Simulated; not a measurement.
## H$_{2}$Ge–BH, singlet: reading a ladder of total energies

Geometry: a point of a stretch scan, not a stationary point.

```xyz
5

Ge   -0.0306    0.0000    0.2741
B     0.1447    0.0000   -1.7564
H     0.4126    1.2770    0.9918
H     0.4126   -1.2770    0.9918
H    -0.1720    0.0000   -2.8965
```

Basis cc-pVTZ. Correlated methods freeze the noble-gas cores and the filled d shells of p-block atoms, which leaves 10 electrons in 100 orbitals. Prefix R: restricted or restricted open-shell reference. No spin–orbit coupling is included, and no scalar relativity.

Full CI isn't at hand for all of this; RCCSDT(Q) serves as the reference, and is uncertain by the last step of the cluster series or more.

RHF is unstable: UHF (⟨S²⟩ = 0.65) lies 0.38 eV below the lowest RHF solution. Higher spins weren't run at this geometry and may lie near or lower.

RCCSD has a T1 diagnostic of 0.023 and a largest doubles amplitude of 0.19.

Runs differ by some tens of microhartree through their thresholds, so steps under 0.03 kcal/mol mean nothing.

```
    level  total energy (hartree)
      RHF            -2101.719449
     RMP2            -2101.927289
    RCCSD            -2101.963480
 RCCSD(T)            -2101.975254
   RCCSDT            -2101.976671
RCCSDT(Q)            -2101.977517
```

Task: What is the correlation energy at RCCSDT(Q), and what share of it do RMP2 and RCCSD recover?

Result: E(corr) = -2101.977517 − (-2101.719449) = -0.258068 hartree = -7.022 eV. RMP2: -0.207840 / -0.258068 = 80.54 %. RCCSD: -0.244031 / -0.258068 = 94.56 %.

Task: By how many kcal/mol does RCCSD(T) miss RCCSDT(Q) (1 hartree = 627.509 kcal/mol), and which steps make up the rest?

Result: -2101.975254 − (-2101.977517) = 0.002263 hartree = 1.42 kcal/mol. Steps: RCCSDT − RCCSD(T) = -0.89, RCCSDT(Q) − RCCSDT = -0.53 kcal/mol. With more than one leading determinant such errors change with state and geometry, and needn't cancel in differences.

Timing: 16 timed runs behind this (inputs of 5 atoms) took 1.6 to 39 s of wall time each (median 9 s), on 1 to 2 threads of AMD EPYC 7R13, plus one NVIDIA H100 GPU for 4 of the runs. For example: CCSD(T)/cc-pVTZ (2 runs), 9.5 to 16 s each on 1 to 2 threads, plus one NVIDIA H100 GPU for one of the runs; CCSDT(Q)/cc-pVTZ (2 runs), 7 to 24 s each on one NVIDIA H100 GPU, with 2 threads. The times give a sense of scale, and aren't a controlled comparison. The hosts and some GPUs were shared, and the program was a development build.
